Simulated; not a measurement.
Born–Oppenheimer molecular dynamics of CH5B (7 atoms, charge 0, multiplicity 1). It starts from a relaxed structure.

Theory: RKS PBE-D4/def2-SVP.

| Quantity | Value |
| --- | --- |
| ensemble | NVE (velocity Verlet) |
| time step | 0.5 fs |
| steps asked | 250 |
| starting velocities drawn for | 1000 K |
| seed | 521969 |

First frame:

```xyz
7
Properties=species:S:1:pos:R:3
B 0.000 -0.018 0.021
C -0.012 -0.082 1.575
H -0.973 -0.380 2.039
H 0.838 -0.615 2.046
H 0.126 0.999 1.846
H 1.046 -0.096 -0.602
H -1.026 0.193 -0.605
```

What does the run give?

All steps were run.

```yaml
steps_done: 250
time_covered: 125 fs
mean_temperature_over_the_second_half: 491 K
spread_of_the_potential_energy_over_the_second_half: 9.2 meV per atom
mean_potential_energy_of_the_second_half_above_the_start: 47.5 meV per atom
```

The conserved energy stayed within 0.94 meV per atom of its start (net change 0.56 meV per atom), so the integration is sound. Over the second half the temperature averaged 0.49 of the 1000 K drawn at the start: a run that starts near a minimum puts about half its kinetic energy into the potential. A run of 0.12 ps of so small a system gives no equilibrium averages.

What happens to the structure?

The same pairs are bonded in the first frame and the last. Pairs count as bonded within 1.25 times the sum of covalent radii (0.12 Å more for H–H). The details hang on the random start.

How do temperature and energy run in time?


| time (fs) | T (K) | potential energy less start (eV) | conserved less start (meV/atom) |
| --- | --- | --- | --- |
| 0 | 1000 | 0.000 | 0.00 |
| 4 | 446 | 0.362 | 0.60 |
| 8 | 190 | 0.529 | 0.84 |
| 12 | 604 | 0.259 | 0.39 |
| 16 | 409 | 0.386 | 0.66 |
| 20 | 415 | 0.383 | 0.67 |
| 24 | 481 | 0.340 | 0.67 |
| 28 | 711 | 0.189 | 0.25 |
| 32 | 617 | 0.249 | 0.24 |
| 36 | 234 | 0.501 | 0.77 |
| 40 | 570 | 0.279 | 0.26 |
| 44 | 479 | 0.339 | 0.39 |
| 48 | 495 | 0.331 | 0.63 |
| 52 | 566 | 0.285 | 0.67 |
| 56 | 486 | 0.336 | 0.62 |
| 60 | 543 | 0.298 | 0.39 |
| 64 | 301 | 0.457 | 0.70 |
| 68 | 461 | 0.352 | 0.49 |
| 72 | 652 | 0.227 | 0.26 |
| 76 | 538 | 0.301 | 0.44 |
| 80 | 542 | 0.299 | 0.49 |
| 84 | 539 | 0.301 | 0.44 |
| 88 | 452 | 0.358 | 0.45 |
| 92 | 325 | 0.440 | 0.60 |
| 96 | 487 | 0.336 | 0.66 |
| 100 | 674 | 0.214 | 0.48 |
| 104 | 428 | 0.374 | 0.62 |
| 108 | 607 | 0.257 | 0.41 |
| 112 | 433 | 0.370 | 0.57 |
| 116 | 378 | 0.406 | 0.53 |
| 120 | 529 | 0.307 | 0.41 |
| 124 | 536 | 0.303 | 0.49 |

Time of the run: 3 min on 1 thread of Arm Neoverse V2, with other jobs on the host, peak memory 0.084 GiB.
